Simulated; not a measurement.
Atom: phosphorus atom, P, charge 0, multiplicity 4.

Parts of the frozen-core correlation energy in cc-pVDZ (unnamed code hartree). Frozen orbitals: 5; correlated occupied orbitals by spin: 4 and 1; virtual: 9 and 12. Open shells are spin-unrestricted. No spin-orbit coupling. No relativistic terms.

| term | value |
|---|---|
| reference (HF) | -340.70905 |
| MP2 opposite-spin | -0.04621 |
| MP2 same-spin | -0.01730 |
| CCSD correlation | -0.08127 |
| (T) | -0.00101 |
| CCSDT minus CCSD(T) | -0.00027 |
| CCSDT(Q) minus CCSD(T) | -0.00035 |
| T1 diagnostic | 0.003 |
| largest doubles amplitude | 0.063 |
| <S^2> of the reference | 3.750 |
